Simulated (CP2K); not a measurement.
# Na2 (SMILES [Na][Na]): IPEA1-xTB

What is the vertical electron affinity of Na2 at IPEA1-xTB? 

The calculation is run with CP2K 2026.2.

2 further runs of the same task are left out: 2 set aside as unsound or not needed.

## Step 1: The system as given

Na2 has 2 atoms, charge 0, and is taken as a singlet. As SMILES, `[Na][Na]`. Geometry: a GFN2-xTB relaxation, a rough one for these elements and not checked as a minimum.

Bond lengths: Na1–Na2 2.737 Å.

## Step 2: Energy and forces at IPEA1-xTB

Contents of gas.inp:

```
&FORCE_EVAL
    METHOD QS
    &DFT
        ! Quickstep
        &QS
            METHOD XTB
            EPS_DEFAULT 1.0E-10
            &XTB
                GFN_TYPE TBLITE
                &TBLITE
                    METHOD IPEA1
                &END TBLITE
                CHECK_ATOMIC_CHARGES F
            &END XTB
        &END QS
        ! isolated system
        &POISSON
            PERIODIC NONE
            POISSON_SOLVER ANALYTIC
        &END POISSON
        &SCF
            SCF_GUESS ATOMIC
            EPS_SCF 1.0E-06
            MAX_SCF 150
            ADDED_MOS 4
            &DIAGONALIZATION
                ALGORITHM STANDARD
            &END DIAGONALIZATION
            &MIXING
                METHOD DIRECT_P_MIXING
                ALPHA 0.4
            &END MIXING
            &SMEAR ON
                METHOD FERMI_DIRAC
                ELECTRONIC_TEMPERATURE [K] 300
            &END SMEAR
        &END SCF
        ! extra output
        &PRINT
            &MOMENTS
                PERIODIC F
                REFERENCE COM
                MAX_MOMENT 1
            &END MOMENTS
            &MO ON
                ENERGIES T
                OCCUPATION_NUMBERS T
                NDIGITS 6
                &EACH
                    QS_SCF 0
                &END EACH
                ADD_LAST NUMERIC
            &END MO
            &HIRSHFELD OFF
            &END HIRSHFELD
        &END PRINT
    &END DFT
    &SUBSYS
        &CELL
            ABC 8 8 10.7
            PERIODIC NONE
        &END CELL
        &COORD
            Na     0.000000     0.000000     0.000000
            Na     0.000000     0.000000     2.736820
        &END COORD
        &TOPOLOGY
            &CENTER_COORDINATES
            &END CENTER_COORDINATES
        &END TOPOLOGY
    &END SUBSYS
    &PRINT
        &FORCES ON
        &END FORCES
    &END PRINT
&END FORCE_EVAL

&GLOBAL
    PROJECT gas
    RUN_TYPE ENERGY_FORCE
    PRINT_LEVEL MEDIUM
&END GLOBAL
```

Started as:

```
OMP_NUM_THREADS=1 cp2k.psmp -i gas.inp -o gas.out
```

What it wrote, cut to the lines that bear on the results:

```text
CP2K| version string:                                       CP2K version 2026.2
[...]
 GLOBAL| Method name                                                        CP2K
[...]
 GLOBAL| Run type                                                   ENERGY_FORCE
[...]
                             - Atoms:                                          2
[...]
                             - Spherical basis functions:                      8
[...]
 Number of electrons:                                                          2
[...]
  *** SCF run converged in     4 steps ***
[...]
  Fermi energy:                                                -0.25034526758633
[...]
 TB_DIPOLE| Moment [Debye]          0.00000000       0.00000000       0.00000000
 TB_DIPOLE| Derivative [a.u.]       0.00000000       0.00000000       0.00000000
[...]
 ENERGY| Total FORCE_EVAL ( QS ) energy [hartree]             -0.640922327336831
 FORCES| Atomic forces [hartree/bohr]
 FORCES|   Atom     x               y               z               |f|
 FORCES|      1 -5.71529083E-19  1.18632728E-17 -3.59448138E-03   3.59448138E-03
 FORCES|      2  5.71529083E-19 -1.18632728E-17  3.59448138E-03   3.59448138E-03
 FORCES| Sum     0.00000000E+00  0.00000000E+00  0.00000000E+00
 FORCES| Total atomic force                                       0.00000000E+00
[...]
```

Wall time 0.26 s (1 thread of Arm Neoverse V1, shared host).

## Step 3: The doublet anion

Contents of mol.inp:

```
&FORCE_EVAL
 METHOD Quickstep
 &DFT
  CHARGE -1
  MULTIPLICITY 2
  LSD T
  &QS
   METHOD XTB
   EPS_DEFAULT 1.0E-10
   &XTB
    GFN_TYPE TBLITE
    &TBLITE
     METHOD IPEA1
    &END
    CHECK_ATOMIC_CHARGES F
   &END
  &END
  &POISSON
   PERIODIC NONE
   POISSON_SOLVER ANALYTIC
  &END
  &SCF
   SCF_GUESS ATOMIC
   EPS_SCF 1.0E-06
   MAX_SCF 150
   ADDED_MOS 4
   &DIAGONALIZATION
    ALGORITHM STANDARD
   &END
   &MIXING
    METHOD DIRECT_P_MIXING
    ALPHA 0.4
   &END
   &SMEAR ON
    METHOD FERMI_DIRAC
    ELECTRONIC_TEMPERATURE [K] 300
   &END
  &END
  &PRINT
   &MOMENTS
    PERIODIC F
    REFERENCE COM
    MAX_MOMENT 1
   &END
   &MO ON
    ENERGIES T
    OCCUPATION_NUMBERS T
    NDIGITS 6
    &EACH
     QS_SCF 0
    &END
    ADD_LAST NUMERIC
   &END
   &HIRSHFELD OFF
   &END
  &END
 &END
 &SUBSYS
  &CELL
   ABC [angstrom] 8 8 10.7
   PERIODIC NONE
  &END
  &COORD
   Na     0.000000     0.000000     0.000000
   Na     0.000000     0.000000     2.736820
  &END
  &TOPOLOGY
   &CENTER_COORDINATES
   &END
  &END
 &END
 &PRINT
  &FORCES ON
  &END
 &END
&END

&GLOBAL
 PROJECT mol
 RUN_TYPE ENERGY_FORCE
 PRINT_LEVEL MEDIUM
&END
```

Started as:

```
OMP_NUM_THREADS=1 cp2k.psmp -i mol.inp > mol.out 2>&1
```

What it wrote, cut to the lines that bear on the results:

```text
CP2K| version string:                                       CP2K version 2026.2
[...]
 GLOBAL| Method name                                                        CP2K
[...]
 GLOBAL| Run type                                                   ENERGY_FORCE
[...]
                             - Atoms:                                          2
[...]
                             - Spherical basis functions:                      8
[...]
 Number of electrons:                                                          2
[...]
  *** SCF run converged in     5 steps ***
[...]
  Fermi energy:                                                -0.17288990995926
[...]
 TB_DIPOLE| Moment [Debye]         -0.00000000      -0.00000000       0.00000000
 TB_DIPOLE| Derivative [a.u.]       0.00000000       0.00000000       0.00000000
[...]
 ENERGY| Total FORCE_EVAL ( QS ) energy [hartree]             -0.832803724683714
 FORCES| Atomic forces [hartree/bohr]
 FORCES|   Atom     x               y               z               |f|
 FORCES|      1 -7.61859535E-17 -5.44767619E-18 -5.57152022E-03   5.57152022E-03
 FORCES|      2  7.61859535E-17  5.44767619E-18  5.57152022E-03   5.57152022E-03
 FORCES| Sum     0.00000000E+00  0.00000000E+00  0.00000000E+00
 FORCES| Total atomic force                                       0.00000000E+00
[...]
```

Run time: 0.26 s. Hardware: 1 thread of Arm Neoverse V1, shared host.

## Step 4: Outcome

At IPEA1-xTB:

```
                                              quantity        value
                             singlet Na2: total energy  -0.64092 Eh
singlet Na2: dipole moment (from atomic charges alone)       0.00 D
                              singlet Na2: HOMO energy     -8.96 eV
                              singlet Na2: LUMO energy     -5.86 eV
                            singlet Na2: HOMO–LUMO gap      3.09 eV
                 singlet Na2: largest force on an atom   0.185 eV/Å
                           doublet anion: total energy  -0.83280 Eh
     doublet anion: HOMO energy (highest over α and β)     -4.86 eV
      doublet anion: LUMO energy (lowest over α and β)     -4.53 eV
               doublet anion: largest force on an atom   0.286 eV/Å
     vertical electron affinity (to the doublet anion)     5.221 eV
```

At fixed nuclei the extra electron is bound by 5.22 eV (120 kcal/mol). A minimal valence basis can't be trusted even for the sign of an electron affinity. No empirical shift is applied, and without it xTB methods put this difference several eV too high.
